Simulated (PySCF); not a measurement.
C₂H₅, charge +1, singlet, geometry from GFN2-xTB (a state made from the parent by changing its charge). Base run: CAMB3LYP/def2-SVP in PySCF.

Here is a job for PySCF.
```python
from pyscf import gto, scf, dft

mol = gto.Mole()
mol.atom = '''
    C     0.731499   -0.113797   -0.005015
    C    -0.630670    0.141989   -0.000229
    H     1.474290    0.674387   -0.103893
    H     1.120563   -1.124509    0.090922
    H    -1.111799   -0.367680    0.866341
    H    -0.939722    1.181053   -0.100949
    H    -1.148307   -0.532400   -0.720954
'''
mol.basis = 'def2-svp'
mol.charge = 1
mol.spin = 0
mol.verbose = 4
mol.build()

mf = dft.RKS(mol)
mf.xc = 'camb3lyp'
mf.kernel()
```

Variants of this job, named by their change:

```json
[
 {"change": "base", "ΔE vs base (kcal/mol)": "0.000", "<S^2>": "0.000", "SCF cycles": "9"},
 {"change": "charge = 3; multiplicity = 1", "ΔE vs base (kcal/mol)": "1190.3", "<S^2>": "0.000", "SCF cycles": "12"},
 {"change": "charge = 2; multiplicity = 2; reference = restricted open-shell", "ΔE vs base (kcal/mol)": "___", "<S^2>": "0.750", "SCF cycles": "12"},
 {"change": "charge = 2; multiplicity = 4; reference = restricted open-shell", "ΔE vs base (kcal/mol)": "592.5", "<S^2>": "3.750", "SCF cycles": "10"},
 {"change": "reference = unrestricted", "ΔE vs base (kcal/mol)": "0.000", "<S^2>": "0.000", "SCF cycles": "11"},
 {"change": "charge = 1; multiplicity = 3", "ΔE vs base (kcal/mol)": "106.1", "<S^2>": "2.007", "SCF cycles": "13"},
 {"change": "charge = 1; multiplicity = 5", "ΔE vs base (kcal/mol)": "384.7", "<S^2>": "6.006", "SCF cycles": "17"},
 {"change": "charge = 0; multiplicity = 2; reference = restricted open-shell", "ΔE vs base (kcal/mol)": "-185.6", "<S^2>": "0.750", "SCF cycles": "8"},
 {"change": "charge = 2; multiplicity = 2", "ΔE vs base (kcal/mol)": "480.9", "<S^2>": "0.755", "SCF cycles": "13"},
 {"change": "charge = 2; multiplicity = 4", "ΔE vs base (kcal/mol)": "___", "<S^2>": "___", "SCF cycles": "11"},
 {"change": "charge = 0; multiplicity = 2", "ΔE vs base (kcal/mol)": "___", "<S^2>": "0.755", "SCF cycles": "10"},
 {"change": "charge = 1; multiplicity = 3; reference = restricted open-shell", "ΔE vs base (kcal/mol)": "107.9", "<S^2>": "2.000", "SCF cycles": "11"}
]
```

Question: Complete the blanks.

Answer: 
- charge = 2; multiplicity = 2; reference = restricted open-shell, ΔE vs base (kcal/mol): 482.1
- charge = 2; multiplicity = 4, ΔE vs base (kcal/mol): 590.3
- charge = 2; multiplicity = 4, <S^2>: 3.757
- charge = 0; multiplicity = 2, ΔE vs base (kcal/mol): -186.6

Open shells are given as the SCF converged; they aren't shown to be the lowest states, and a large step between rows can be another state.

All states are at the same geometry, so the differences are vertical. Another spin state of an ion may lie lower. Anions depend strongly on diffuse functions, and one that lies above the neutral species isn't bound at this level. A row whose <S^2> is well above S(S+1) is a mixture of spin states.
